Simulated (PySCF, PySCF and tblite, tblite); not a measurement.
# C4H9N: a scan of pyramidal angle, part 2 of 4

PySCF and tblite. Atoms count from 0.

## 10. Shieldings, coordinate held at -48.6: PBE0/pcSseg-1

The job: settings as JSON, then the geometry in Å.

```
{"job": {"kind": "nmr", "xc": "PBE0", "basis": "pcSseg-1", "every": 1, "pop": false}, "charge": 0, "multiplicity": 1}
C     -1.485721     0.566235     0.110147
C     -0.619663    -0.447734    -0.597332
C      0.222851    -1.401405     0.157628
N      0.823610    -0.364576    -0.647573
C      1.512022     0.713089     0.018323
H     -2.485277     0.157253     0.243516
H     -1.562995     1.477354    -0.481442
H     -1.087167     0.818928     1.089259
H     -1.043465    -0.795975    -1.536101
H      0.257081    -1.299356     1.238228
H      0.357290    -2.413079    -0.200375
H      2.571703     0.457367     0.064590
H      1.400878     1.620821    -0.575260
H      1.161332     0.911757     1.039098
```

The log of the run:

```text
coarse grid: 10992 points
cycle   1  E = -212.2022865956  dE =  5.795e-01  |g| = 3.273e-01  |ddm| = 3.130e+00
cycle   2  E = -212.2046935775  dE = -2.407e-03  |g| = 3.273e-01  |ddm| = 6.629e-01
cycle   3  E = -212.2314792946  dE = -2.679e-02  |g| = 5.512e-02  |ddm| = 3.296e-01
cycle   4  E = -212.2319566853  dE = -4.774e-04  |g| = 2.375e-02  |ddm| = 4.886e-02
cycle   5  E = -212.2320679348  dE = -1.112e-04  |g| = 5.463e-03  |ddm| = 2.034e-02
cycle   6  E = -212.2320740930  dE = -6.158e-06  |g| = 1.040e-03  |ddm| = 5.968e-03
final grid: 104176 points
cycle   7  E = -212.2608106746  dE = -3.800e-05  |g| = 8.223e-03  |ddm| = 2.878e-02
cycle   8  E = -212.2608064093  dE =  4.265e-06  |g| = 9.255e-03  |ddm| = 1.519e-02
cycle   9  E = -212.2608281109  dE = -2.170e-05  |g| = 6.353e-04  |ddm| = 8.232e-03
cycle  10  E = -212.2608281871  dE = -7.615e-08  |g| = 2.249e-04  |ddm| = 6.028e-04
cycle  11  E = -212.2608281969  dE = -9.852e-09  |g| = 5.518e-05  |ddm| = 1.959e-04
cycle  12  E = -212.2608281975  dE = -5.601e-10  |g| = 2.015e-05  |ddm| = 5.920e-05
converged SCF energy = -212.2608281975

GIAO shielding tensors (ppm)
atom      isotropic    diamagn.    paramagn.     s11        s22        s33       span
  0 C      174.537     247.955     -73.418    163.691    170.760    189.161     25.471
  1 C      154.448     251.206     -96.757    111.000    156.336    196.010     85.010
  2 C      151.321     253.465    -102.144    107.497    153.620    192.846     85.349
  3 N      237.991     321.589     -83.598    146.698    277.276    290.000    143.303
  4 C      146.375     246.472    -100.097    115.956    137.312    185.857     69.901
  5 H       30.358      28.970       1.388     25.991     27.810     37.274     11.283
  6 H       30.297      30.093       0.204     25.810     27.942     37.139     11.329
  7 H       30.964      31.080      -0.116     25.496     30.396     36.999     11.503
  8 H       29.925      31.304      -1.380     22.114     27.838     39.822     17.709
  9 H       31.187      32.123      -0.936     26.072     30.191     37.298     11.226
 10 H       30.036      30.676      -0.640     24.020     26.505     39.582     15.563
 11 H       28.668      28.887      -0.219     24.315     26.026     35.662     11.347
 12 H       28.953      30.191      -1.238     24.677     26.273     35.911     11.234
 13 H       30.222      31.020      -0.798     25.390     28.640     36.635     11.245
```

Run time: 16 s. Hardware: 1 thread of Arm Neoverse N1, shared host; peak memory 0.63 GiB.

In short: HOMO -6.38 eV, LUMO 1.59 eV; dipole 1.41 D.

## 11. Shieldings, coordinate held at -18.5: PBE0/pcSseg-1

The job: settings as JSON, then the geometry in Å.

```
{"job": {"kind": "nmr", "xc": "PBE0", "basis": "pcSseg-1", "every": 1, "pop": false}, "charge": 0, "multiplicity": 1}
C     -1.686055     0.519988    -0.002490
C     -0.610201    -0.383131    -0.571662
C      0.094608    -1.366187     0.324215
N      0.731653    -0.229337    -0.198514
C      1.771447     0.707763     0.018641
H     -2.659785     0.040839    -0.076816
H     -1.719422     1.457356    -0.555582
H     -1.481996     0.742526     1.042391
H     -0.791824    -0.670726    -1.609523
H     -0.193630    -1.390007     1.376909
H      0.400476    -2.336371    -0.061722
H      2.554501     0.608406    -0.745940
H      1.383886     1.731363    -0.017520
H      2.228436     0.555995     1.001398
```

The log of the run:

```text
coarse grid: 10992 points
cycle   1  E = -212.1810366533  dE =  6.485e-01  |g| = 3.316e-01  |ddm| = 3.161e+00
cycle   2  E = -212.1756685242  dE =  5.368e-03  |g| = 3.824e-01  |ddm| = 7.421e-01
cycle   3  E = -212.2110230990  dE = -3.535e-02  |g| = 5.300e-02  |ddm| = 4.128e-01
cycle   4  E = -212.2114633523  dE = -4.403e-04  |g| = 2.394e-02  |ddm| = 5.244e-02
cycle   5  E = -212.2115805382  dE = -1.172e-04  |g| = 3.853e-03  |ddm| = 2.068e-02
cycle   6  E = -212.2115835049  dE = -2.967e-06  |g| = 1.033e-03  |ddm| = 4.875e-03
final grid: 104176 points
cycle   7  E = -212.2403734822  dE = -3.082e-05  |g| = 7.913e-03  |ddm| = 2.313e-02
cycle   8  E = -212.2403682830  dE =  5.199e-06  |g| = 9.243e-03  |ddm| = 1.654e-02
cycle   9  E = -212.2403896022  dE = -2.132e-05  |g| = 9.446e-04  |ddm| = 9.211e-03
cycle  10  E = -212.2403897782  dE = -1.760e-07  |g| = 1.714e-04  |ddm| = 7.635e-04
cycle  11  E = -212.2403897833  dE = -5.053e-09  |g| = 5.968e-05  |ddm| = 1.698e-04
cycle  12  E = -212.2403897841  dE = -7.712e-10  |g| = 1.608e-05  |ddm| = 6.368e-05
converged SCF energy = -212.2403897841

GIAO shielding tensors (ppm)
atom      isotropic    diamagn.    paramagn.     s11        s22        s33       span
  0 C      168.779     247.633     -78.854    147.484    168.005    190.849     43.365
  1 C      155.218     249.463     -94.245    111.181    150.817    203.658     92.477
  2 C      156.701     251.938     -95.237    121.409    145.370    203.324     81.915
  3 N      246.652     330.299     -83.647    129.146    239.099    371.711    242.565
  4 C      154.686     244.013     -89.327    128.597    146.120    189.340     60.743
  5 H       30.265      28.967       1.298     26.205     27.566     37.025     10.820
  6 H       30.147      30.090       0.057     26.003     28.202     36.236     10.233
  7 H       31.568      30.909       0.659     27.293     29.712     37.700     10.407
  8 H       29.406      30.951      -1.546     21.735     27.525     38.958     17.223
  9 H       30.359      31.655      -1.297     24.431     28.922     37.723     13.292
 10 H       29.724      30.494      -0.770     23.424     26.558     39.190     15.767
 11 H       28.086      28.246      -0.160     22.286     25.867     36.106     13.820
 12 H       28.441      29.973      -1.532     23.202     27.134     34.986     11.784
 13 H       28.615      29.062      -0.447     23.738     26.575     35.532     11.794
```

Run time: 15 s. Hardware: 1 thread of Arm Neoverse N1, shared host; peak memory 0.63 GiB.

Key values: HOMO -5.54 eV, LUMO 1.58 eV; dipole 0.59 D.

## 12. Shieldings, coordinate held at 18.8: PBE0/pcSseg-1

The job: settings as JSON, then the geometry in Å.

```
{"job": {"kind": "nmr", "xc": "PBE0", "basis": "pcSseg-1", "every": 1, "pop": false}, "charge": 0, "multiplicity": 1}
C     -1.804138     0.479506    -0.009577
C     -0.597908    -0.292647    -0.491953
C      0.094209    -1.301176     0.387365
N      0.643850    -0.040062     0.104204
C      1.854254     0.680262    -0.016033
H     -2.717965    -0.060674    -0.247074
H     -1.842626     1.454124    -0.492343
H     -1.746170     0.627401     1.065054
H     -0.630370    -0.525366    -1.563143
H     -0.267224    -1.470121     1.398327
H      0.506655    -2.196327    -0.082952
H      2.477862     0.386281    -0.882731
H      1.620301     1.742313    -0.110862
H      2.442497     0.532230     0.890911
```

The log of the run:

```text
coarse grid: 10992 points
cycle   1  E = -212.1839051210  dE =  6.512e-01  |g| = 3.343e-01  |ddm| = 3.160e+00
cycle   2  E = -212.1773655828  dE =  6.540e-03  |g| = 3.898e-01  |ddm| = 7.527e-01
cycle   3  E = -212.2143082536  dE = -3.694e-02  |g| = 5.287e-02  |ddm| = 4.313e-01
cycle   4  E = -212.2147339480  dE = -4.257e-04  |g| = 2.513e-02  |ddm| = 5.347e-02
cycle   5  E = -212.2148637827  dE = -1.298e-04  |g| = 2.861e-03  |ddm| = 2.115e-02
cycle   6  E = -212.2148651663  dE = -1.384e-06  |g| = 1.368e-03  |ddm| = 3.270e-03
final grid: 104176 points
cycle   7  E = -212.2436366437  dE = -2.904e-05  |g| = 7.780e-03  |ddm| = 2.396e-02
cycle   8  E = -212.2436312681  dE =  5.376e-06  |g| = 9.149e-03  |ddm| = 1.663e-02
cycle   9  E = -212.2436523062  dE = -2.104e-05  |g| = 9.085e-04  |ddm| = 9.266e-03
cycle  10  E = -212.2436524703  dE = -1.641e-07  |g| = 1.658e-04  |ddm| = 7.414e-04
cycle  11  E = -212.2436524748  dE = -4.498e-09  |g| = 6.319e-05  |ddm| = 1.680e-04
cycle  12  E = -212.2436524757  dE = -8.856e-10  |g| = 1.425e-05  |ddm| = 6.342e-05
converged SCF energy = -212.2436524757

GIAO shielding tensors (ppm)
atom      isotropic    diamagn.    paramagn.     s11        s22        s33       span
  0 C      164.670     246.668     -81.997    139.543    163.867    190.601     51.059
  1 C      156.390     249.366     -92.976    112.529    151.977    204.664     92.135
  2 C      158.307     251.847     -93.539    123.868    148.261    202.793     78.925
  3 N      238.452     330.630     -92.179    121.635    240.443    353.277    231.642
  4 C      152.828     243.361     -90.533    127.898    143.714    186.873     58.975
  5 H       30.381      28.901       1.480     26.264     27.557     37.322     11.058
  6 H       30.062      29.892       0.171     25.947     28.156     36.084     10.138
  7 H       31.388      30.454       0.934     27.236     29.345     37.583     10.347
  8 H       29.708      31.326      -1.618     22.913     28.033     38.177     15.264
  9 H       30.283      31.543      -1.261     23.949     28.063     38.835     14.886
 10 H       29.953      30.838      -0.884     24.498     26.956     38.405     13.907
 11 H       28.778      28.354       0.425     23.619     25.958     36.758     13.139
 12 H       28.187      29.654      -1.467     22.947     26.692     34.922     11.975
 13 H       28.333      28.730      -0.397     23.444     26.327     35.227     11.783
```

It took 15 s on 1 thread of Arm Neoverse N1, shared host; peak memory 0.63 GiB.

This run: HOMO -5.66 eV, LUMO 1.68 eV; dipole 0.32 D.

## 13. Shieldings, coordinate held at 49.1: PBE0/pcSseg-1

The job: settings as JSON, then the geometry in Å.

```
{"job": {"kind": "nmr", "xc": "PBE0", "basis": "pcSseg-1", "every": 1, "pop": false}, "charge": 0, "multiplicity": 1}
C     -1.892050     0.412043    -0.029508
C     -0.523715    -0.114569    -0.374334
C      0.131173    -1.155827     0.451097
N      0.557672     0.220645     0.516572
C      1.834269     0.564485    -0.052174
H     -2.662442    -0.238888    -0.439516
H     -2.025829     1.411933    -0.437182
H     -2.002501     0.460444     1.049865
H     -0.302441    -0.137058    -1.442142
H     -0.366322    -1.526489     1.336683
H      0.772258    -1.879119    -0.044478
H      2.071720    -0.007000    -0.962201
H      1.831689     1.626830    -0.296520
H      2.610287     0.378693     0.690761
```

The log of the run:

```text
coarse grid: 10992 points
cycle   1  E = -212.2058960553  dE =  5.832e-01  |g| = 3.333e-01  |ddm| = 3.120e+00
cycle   2  E = -212.2056757719  dE =  2.203e-04  |g| = 3.483e-01  |ddm| = 6.946e-01
cycle   3  E = -212.2362066831  dE = -3.053e-02  |g| = 5.429e-02  |ddm| = 3.679e-01
cycle   4  E = -212.2366369865  dE = -4.303e-04  |g| = 2.640e-02  |ddm| = 4.987e-02
cycle   5  E = -212.2367775022  dE = -1.405e-04  |g| = 3.986e-03  |ddm| = 2.194e-02
cycle   6  E = -212.2367805127  dE = -3.010e-06  |g| = 1.357e-03  |ddm| = 4.117e-03
final grid: 104176 points
cycle   7  E = -212.2655484252  dE = -3.068e-05  |g| = 8.276e-03  |ddm| = 2.481e-02
cycle   8  E = -212.2655430132  dE =  5.412e-06  |g| = 9.562e-03  |ddm| = 1.633e-02
cycle   9  E = -212.2655661302  dE = -2.312e-05  |g| = 8.357e-04  |ddm| = 8.977e-03
cycle  10  E = -212.2655662714  dE = -1.412e-07  |g| = 1.798e-04  |ddm| = 6.983e-04
cycle  11  E = -212.2655662769  dE = -5.532e-09  |g| = 6.383e-05  |ddm| = 1.633e-04
cycle  12  E = -212.2655662778  dE = -8.621e-10  |g| = 1.538e-05  |ddm| = 5.973e-05
converged SCF energy = -212.2655662778

GIAO shielding tensors (ppm)
atom      isotropic    diamagn.    paramagn.     s11        s22        s33       span
  0 C      165.465     245.274     -79.809    145.339    161.239    189.818     44.479
  1 C      151.063     251.775    -100.713     97.633    158.371    197.184     99.550
  2 C      152.813     253.568    -100.755    110.519    154.885    193.033     82.514
  3 N      231.095     321.659     -90.564    139.530    255.583    298.171    158.642
  4 C      139.327     245.726    -106.399    103.653    127.828    186.501     82.848
  5 H       30.421      28.638       1.783     25.937     27.704     37.623     11.686
  6 H       30.007      29.324       0.683     25.629     27.740     36.653     11.023
  7 H       31.211      29.855       1.356     26.574     29.312     37.747     11.173
  8 H       30.778      32.856      -2.078     24.413     30.225     37.698     13.285
  9 H       30.552      31.857      -1.304     24.614     27.855     39.188     14.574
 10 H       30.868      32.075      -1.207     25.879     28.625     38.099     12.220
 11 H       30.678      30.205       0.473     26.807     27.682     37.546     10.739
 12 H       28.658      29.832      -1.174     24.128     26.019     35.828     11.700
 13 H       28.757      29.011      -0.255     24.355     25.827     36.087     11.732
```

Wall time 15 s (1 thread of Arm Neoverse N1, shared host); peak memory 0.63 GiB.

This run: HOMO -6.57 eV, LUMO 1.74 eV; dipole 1.16 D.

## 14. Couplings, coordinate held at -54.4: B3LYP/pcJ-1+6-31G*

The job: settings as JSON, then the geometry in Å.

```
{"job": {"kind": "j", "xc": "B3LYP", "basis": {"default": "6-31G*", "H": "pcJ-1", "N": "pcJ-1"}, "nuclei": ["H", "N"], "every": 1, "pop": false}, "charge": 0, "multiplicity": 1}
C     -1.424670     0.603632     0.100523
C     -0.602466    -0.473345    -0.563551
C      0.265232    -1.392103     0.153414
N      0.858351    -0.409714    -0.766063
C      1.426203     0.686904     0.021124
H     -2.457990     0.267300     0.154375
H     -1.395694     1.521446    -0.484201
H     -1.090694     0.820842     1.110813
H     -1.096013    -0.877649    -1.445292
H      0.426120    -1.258744     1.216276
H      0.326010    -2.424050    -0.169072
H      2.508076     0.541396     0.067575
H      1.239395     1.630870    -0.493524
H      1.047526     0.755709     1.040982
```

The log of the run:

```text
coarse grid: 10992 points
cycle   1  E = -212.5388834125  dE =  5.142e-01  |g| = 3.811e-01  |ddm| = 2.928e+00
cycle   2  E = -212.5351578531  dE =  3.726e-03  |g| = 4.052e-01  |ddm| = 7.913e-01
cycle   3  E = -212.5783133111  dE = -4.316e-02  |g| = 6.184e-02  |ddm| = 4.090e-01
cycle   4  E = -212.5788823731  dE = -5.691e-04  |g| = 2.965e-02  |ddm| = 5.809e-02
cycle   5  E = -212.5790534615  dE = -1.711e-04  |g| = 7.526e-03  |ddm| = 2.434e-02
cycle   6  E = -212.5790647396  dE = -1.128e-05  |g| = 1.625e-03  |ddm| = 7.600e-03
cycle   7  E = -212.5790653257  dE = -5.861e-07  |g| = 4.646e-04  |ddm| = 1.654e-03
final grid: 104176 points
cycle   8  E = -212.5541055556  dE = -4.563e-05  |g| = 6.578e-03  |ddm| = 2.168e-02
cycle   9  E = -212.5541019224  dE =  3.633e-06  |g| = 7.562e-03  |ddm| = 1.211e-02
cycle  10  E = -212.5541168168  dE = -1.489e-05  |g| = 3.739e-04  |ddm| = 6.700e-03
cycle  11  E = -212.5541168378  dE = -2.099e-08  |g| = 2.210e-04  |ddm| = 5.660e-04
cycle  12  E = -212.5541168474  dE = -9.623e-09  |g| = 7.082e-05  |ddm| = 2.022e-04
cycle  13  E = -212.5541168484  dE = -9.955e-10  |g| = 1.567e-05  |ddm| = 5.714e-05
converged SCF energy = -212.5541168484

Indirect spin-spin couplings (Hz)
  i      j    bonds     total        FC       PSO       DSO        SD
  3 N    5 H    3     -1.787    -1.877    -0.076     0.195    -0.029
  3 N    6 H    3     -0.265    -0.215    -0.076     0.042    -0.016
  3 N    7 H    3     -0.532    -0.582    -0.078     0.074     0.054
  3 N    8 H    2     -7.736    -7.680    -0.241     0.059     0.127
  3 N    9 H    2      0.256     0.473    -0.384     0.144     0.023
  3 N   10 H    2     -5.724    -5.543    -0.364     0.104     0.079
  3 N   11 H    2     -5.504    -5.471    -0.057     0.033    -0.009
  3 N   12 H    2     -2.251    -2.152    -0.129     0.041    -0.011
  3 N   13 H    2     -1.029    -0.828    -0.304     0.105    -0.002
  5 H    6 H    2    -15.503   -15.008     2.152    -2.646         -
  5 H    7 H    2    -14.899   -14.398     2.036    -2.537         -
  5 H    8 H    3      5.528     5.535     0.049    -0.056         -
  5 H    9 H    4     -0.455    -0.154     0.496    -0.797         -
  5 H   10 H    4     -0.518    -0.119     0.772    -1.172         -
  5 H   11 H    5     -0.516    -0.047     1.228    -1.697         -
  5 H   12 H    5     -0.357     0.027     0.897    -1.281         -
  6 H    7 H    2    -13.415   -12.917     2.022    -2.520         -
  6 H    8 H    3      1.244     1.555     0.561    -0.871         -
  6 H    9 H    4     -1.156    -0.687     1.017    -1.486         -
  6 H   10 H    4      0.396     0.965     1.387    -1.957         -
  6 H   11 H    5     -0.325     0.055     0.897    -1.277         -
  6 H   12 H    5      0.434     0.032    -1.140     1.542         -
  7 H    8 H    3     12.621    13.571     1.854    -2.805         -
  7 H   10 H    4     -0.733    -0.218     1.073    -1.588         -
  7 H   13 H    5      0.914     0.067    -2.183     3.030         -
  8 H    9 H    3      3.633     4.580     2.002    -2.950         -
  8 H   10 H    3      6.765     6.811     0.171    -0.217         -
  8 H   11 H    4     -0.560    -0.124     1.638    -2.075         -
  8 H   13 H    4     -0.865    -0.277     1.523    -2.111         -
  9 H   10 H    2     -2.385    -1.673     2.070    -2.782         -
  9 H   11 H    4     -0.437    -0.299     0.247    -0.384         -
  9 H   12 H    4     -0.712    -0.240     1.198    -1.670         -
 10 H   11 H    4     -0.427    -0.087     0.976    -1.316         -
 10 H   12 H    4      0.840     1.352     1.708    -2.219         -
 10 H   13 H    4     -1.098    -0.583     1.254    -1.769         -
 11 H   12 H    2    -14.914   -14.294     1.849    -2.469         -
 11 H   13 H    2    -12.323   -11.728     1.752    -2.347         -
 12 H   13 H    2    -11.312   -10.713     1.721    -2.319         -
```

Run time: 28 s. Hardware: 1 thread of Arm Neoverse N1, shared host; peak memory 0.77 GiB.

Key values: HOMO -6.43 eV, LUMO 1.43 eV; dipole 1.71 D.

(Part 2 of 4 ends here.)
